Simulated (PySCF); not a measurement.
## TDDFT excited states: C5H7N

C₅H₇N.
InChI=1S/C5H7N/c1-6-4-2-3-5-6/h2-5H,1H3

Method used: TDDFT PBE0/def2-SVPD, vertical, gas phase, core orbitals frozen in the response in PySCF 2.14.0, density-fitted response routines. Isolated species at its PBE0-D3(BJ)/def2-SVP geometry, gas phase.

Q: Predict the UV-vis stick spectrum at this level.

A: 

```json
{"state": "S1", "E (eV)": "5.74", "E (hartree)": "0.2111", "f": "0.0001", "main configurations (H = HOMO, L = LUMO)": "H→L (95%)"}
{"state": "S2", "E (eV)": "6.25", "E (hartree)": "0.2297", "f": "0.126", "main configurations (H = HOMO, L = LUMO)": "H→L+1 (92%)"}
{"state": "S3", "E (eV)": "6.38", "E (hartree)": "0.2343", "f": "0.028", "main configurations (H = HOMO, L = LUMO)": "H-1→L+1 (49%), H→L+4 (25%), H-1→L (20%)"}
{"state": "S4", "E (eV)": "6.42", "E (hartree)": "0.2358", "f": "0.018", "main configurations (H = HOMO, L = LUMO)": "H-1→L (76%), H-1→L+1 (17%)"}
{"state": "S5", "E (eV)": "6.56", "E (hartree)": "0.2413", "f": "0.0011", "main configurations (H = HOMO, L = LUMO)": "H→L+2 (96%)"}
{"state": "S6", "E (eV)": "6.70", "E (hartree)": "0.2462", "f": "0.030", "main configurations (H = HOMO, L = LUMO)": "H→L+3 (92%)"}
```

The lowest singlet lies at 5.74 eV (216 nm, ultraviolet) and is dark (f under 0.0005); its leading configuration is HOMO→LUMO (95%). The strongest level in the table is S2 at 6.25 eV (198 nm, f = 0.126). Löwdin shares by element: HOMO carbon 84% or more (atoms not listed hold the other 17%); LUMO carbon 34% or more, hydrogen 32% or more (atoms not listed hold the other 34%). The listed states span 0.96 eV, and the widest gap between neighbours is 0.51 eV (S1 to S2). Orbital energies (eV): HOMO-3 -10.51, HOMO-2 -10.45, HOMO-1 -6.73, HOMO -6.07, LUMO 0.73, LUMO+1 0.83, LUMO+2 1.62. Weighted by f, the mean energy of these states is 6.35 eV. Only the lowest 6 singlets were computed, as vertical energies without vibronic structure.

Timing: the TDDFT PBE0/def2-SVPD run behind this (13 atoms in its input) took 21 s on one thread of Arm Neoverse V1, with a peak memory of 0.87 GiB. The host was shared, so the time is rough.
